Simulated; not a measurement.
Process, species as SMILES: ClCCC -> [CH2]C (C2H5) + [CH2]Cl (CH2Cl) (the C-C bond breaks)

Wanted: bond dissociation energy (electronic), in kcal/mol. Set-up: dispersion terms only where a functional's name holds one; open shells spin-unrestricted; non-relativistic; spin-orbit terms left out; frozen cores in correlated levels. CBS marks a two-point X^-3 extrapolation of the correlation energy; Hartree-Fock from the larger set. [CCSD(T)-MP2]/basis is that difference in the basis named. Ab initio and DFT rows: single points at B3LYP-D3(BJ) geometries.

```
species          coefficient  E at HF/3-21G, Eh  E at PBE/def2-TZVPD, Eh
---------------  -----------  --------------------------  --------------------------------
CCCCl                     -1                  -574.33033                        -578.43550
[CH2]C (C2H5)             +1                   -78.16307                         -79.06453
[CH2]Cl (CH2Cl)           +1                  -496.04655                        -499.22888
```

Coupled cluster is a level with limits of its own, used here on species with T1 under 0.025 (0.045 for open shells) and stable references: RI-MP2/CBS(cc-pV(T+d)Z,cc-pV(Q+d)Z)+[CCSD(T)-MP2]/cc-pV(T+d)Z. Value to compare with, RI-MP2/CBS(cc-pV(T+d)Z,cc-pV(Q+d)Z)+[CCSD(T)-MP2]/cc-pV(T+d)Z: 95.4 kcal/mol. 1 Eh = 627.5095 kcal/mol.

Question: Compute it at each level from the table, and compare with RI-MP2/CBS(cc-pV(T+d)Z,cc-pV(Q+d)Z)+[CCSD(T)-MP2]/cc-pV(T+d)Z.

Answer: 
- HF/3-21G: the sum of coefficient times E is 0.12071 Eh, or 75.75 kcal/mol. Result: 75.7 kcal/mol. Its difference against RI-MP2/CBS(cc-pV(T+d)Z,cc-pV(Q+d)Z)+[CCSD(T)-MP2]/cc-pV(T+d)Z is -19.7 kcal/mol.
- PBE/def2-TZVPD: the sum of coefficient times E is 0.14209 Eh, or 89.16 kcal/mol. Result: 89.2 kcal/mol. Its difference against RI-MP2/CBS(cc-pV(T+d)Z,cc-pV(Q+d)Z)+[CCSD(T)-MP2]/cc-pV(T+d)Z is -6.2 kcal/mol.
